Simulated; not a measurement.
Job for the program: R-revPBE/def2-TZVPPD on NH3 (SMILES N). Files ending in .json are basis or fitting sets from the Basis Set Exchange.

Input:
```yaml
crystal:
  periodic: [false, false, false]
  atoms:
    - {symbol: N, position_ang: [-0.42133498, -0.26168957, 3.75008473]}
    - {symbol: H, position_ang: [-0.98012920, -0.89287504, 4.32135206]}
    - {symbol: H, position_ang: [0.54361006, -0.29548848, 4.07226245]}
    - {symbol: H, position_ang: [-0.75554034, 0.68953921, 3.88982541]}
basis:
  gaussian:
    orbitals: def2-TZVPPD.json
hamiltonian:
  xc: {name: revPBE}
scf: {lower_state_search: off}
```

The log:

```
WARN dft: RAYON_NUM_THREADS=1 ignored (pool sized by the plan → 1); use --threads N
Functional definition: revPBE
these checks for a lower state are left out or cut short: stability, starts, cluster_reference, orbital_swaps, neighbouring_geometries, increment
integrals: 0.01 GiB planned
356 factors; their error is unknown
mean field: 0.15 GiB planned
mean field evaluation 1: about -1531.5193 eV, gradient 6.5e1 eV
mean field evaluation 2: about -1504.3954 eV, gradient 1.1e2 eV
mean field evaluation 4: about -1539.3340 eV, gradient 1.9e0 eV
mean field evaluation 8: about -1539.3345 eV, gradient 2.7e-2 eV
mean field -1539.33447770 eV, -56.5694986572 hartree, gradient 5.0e-6 eV, S^2 0.000000; 0 other end points of the search recorded, 0 dependent functions left out
reference -1539.33451166 eV, -56.5694999051 hartree; 5, 5 occupied and 83, 83 virtual orbitals, 356 factors
Total energy: -1539.33451166 eV, -56.5694999051 hartree
Checks for a lower state left out: stability, starts, cluster_reference, orbital_swaps, neighbouring_geometries, increment
```

The calculation finished and met its thresholds.

Cost: roughly 0.5 core-seconds.
